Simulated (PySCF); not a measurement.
Cl (SMILES [Cl-]), charge -1, singlet. Base run: M062X/pcseg-1 (PySCF).

Geometry (Å):
```xyz
1

Cl     0.0000     0.0000     0.0000
```
Charge -1, spin multiplicity 1.
All else is at PySCF's defaults.
Base energy -460.23447 Eh.

The base run was repeated with changes; each row names its change, and settings that it needs were set with it.

| change | ΔE vs base (eV) | <S^2> | SCF cycles |
|---|---|---|---|
| base | 0.00 | 0.000 | 6 |
| charge = -1; multiplicity = 3; reference = restricted open-shell | 14.87 | 2.000 | 11 |
| charge = 0; multiplicity = 4 | 19.75 | 3.755 | 9 |
| reference = unrestricted | 0.00 | 0.000 | 6 |
| charge = 1; multiplicity = 1 | 18.57 | 0.000 | 6 |
| charge = -2; multiplicity = 2 | 20.19 | 0.750 | 8 |
| charge = -2; multiplicity = 2; reference = restricted open-shell | 20.20 | 0.750 | 7 |
| charge = 0; multiplicity = 2; reference = restricted open-shell | 3.54 | 0.750 | 6 |
| charge = 0; multiplicity = 2 | 3.51 | 0.752 | 7 |
| charge = -1; multiplicity = 5 | 29.50 | 6.007 | 11 |
| charge = -1; multiplicity = 3 | 14.83 | 2.003 | 11 |

Open shells are given as the SCF converged; they aren't shown to be the lowest states, and a large step between rows can be another state.

All states are at the same geometry, so the differences are vertical. Another spin state of an ion may lie lower. Anions depend strongly on diffuse functions, and one that lies above the neutral species isn't bound at this level. A row whose <S^2> is well above S(S+1) is a mixture of spin states.
